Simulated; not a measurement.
A first try at a single point in a Gaussian basis of C₂HFS, SMILES FC#CS, using the program, Python API.

`energy.py`:
```python
'''Single point of C2HFS in a Gaussian basis.'''

from pathlib import Path
import warnings

import dft as az
from ase import Atoms
import numpy as np

BASIS_SET = 'aug-cc-pVDZX'
FUNCTIONAL = 'pbe'

warnings.simplefilter('ignore', az.DeckWarning)

atoms = Atoms(['F', 'C', 'C', 'S', 'H'], positions=[
    (1.5795, -1.5069, 1.3765),
    (0.6483, -0.8106, 0.5875),
    (-0.1656, -0.2196, -0.1187),
    (-1.164, 0.6161, -1.0848),
    (-0.8483, 1.8473, -0.8019),
])
mol = az.Crystal.molecule_from_ase(atoms)

setup = mol.calculation()
setup = setup.basis(gaussian=BASIS_SET)
setup = setup.functional(FUNCTIONAL)
setup = setup.forces()
setup = setup.orbitals()
outcome = setup.run(threads=1, runs_dir='out')
report = outcome.report

print('reference energy %16.6f eV' % report['reference_energy_ev'])
print('total energy     %16.6f eV' % report['free_energy_ev'])
print('occupied orbitals outside the frozen core (up, down):', report['n_occupied'], ' frozen:', report['n_frozen'], ' virtual:', report['n_virtual'])

symbols = [site.symbol for site in mol.cartesian_sites]
print('forces (eV/A)')
for symbol, f in zip(symbols, report['forces_ev_ang']):
    print(f'  {symbol:2s} {f[0]:9.4f} {f[1]:9.4f} {f[2]:9.4f}')

charges = report['charge_distribution']
print('dipole moment', round(4.803205 * float(np.linalg.norm(charges['dipole_moment_e_ang'])), 3), 'D')
print('Mulliken:', [(s, round(q, 3)) for s, q in zip(symbols, charges['mulliken_charges_e'])])

lines = Path(report['orbitals_path']).read_text().splitlines()
field_of = lambda key: [line.split('=')[1].strip() for line in lines if line.startswith(key)]
orbitals = [(27.211386 * float(e), s, float(n)) for e, s, n in zip(field_of('Ene='), field_of('Spin='), field_of('Occup='))]
homo = max(e for e, _, n in orbitals if n > 0.5)
lumo = min(e for e, _, n in orbitals if n < 0.5)
print(f'HOMO {homo:.3f} eV, LUMO {lumo:.3f} eV, gap {lumo - homo:.3f} eV')
```

Output of `python energy.py`:
```text
Traceback (most recent call last):
  File "energy.py", line 29, in <module>
    outcome = setup.run(threads=1, runs_dir='out')
  ...
dft.GaussianBasisError: pseudopotentials/gaussian/aug-cc-pvdzx.bse can't be read: No such file or directory (os error 2)
```
(Library frames cut from the traceback.)

What is wrong, and how is it mended?

The fault: the library has no basis set of that name. The change:

```diff
--- before
+++ after
@@ -9,3 +9,3 @@
 
-BASIS_SET = 'aug-cc-pVDZX'
+BASIS_SET = 'aug-cc-pVDZ'
 FUNCTIONAL = 'pbe'
```

After the fix:

Output of `python energy.py`:
```text
reference energy    -15629.832759 eV
total energy        -15629.832759 eV
occupied orbitals outside the frozen core (up, down): [19, 19]  frozen: 0  virtual: [86, 86]
forces (eV/A)
  F    -2.6361    1.8718   -2.1795
  C     2.2199   -1.7125    1.8736
  C     2.3248   -1.2777    2.0506
  S    -2.5879   -0.6761   -2.3751
  H     0.6792    1.7944    0.6304
dipole moment 1.427 D
Mulliken: [('F', -0.397), ('C', -0.266), ('C', 0.491), ('S', 0.232), ('H', -0.059)]
HOMO -5.877 eV, LUMO -1.707 eV, gap 4.170 eV
```

Reading the output:
- Total energies depend on the basis set; only differences at equal settings carry meaning.
- The geometry is a force-field or estimated start, not a minimum of this method, and the basis set is short of its limit.
- Levels such as HOMO and LUMO are orbital energies: with these approximate functionals they aren't the ionisation energy and electron affinity, and their gap isn't the fundamental gap.
- Mulliken charges are unreliable in a basis with diffuse functions.
- Run time: 3 s on 1 thread of Arm Neoverse V1, with other jobs on the host, peak memory 0.2 GiB.
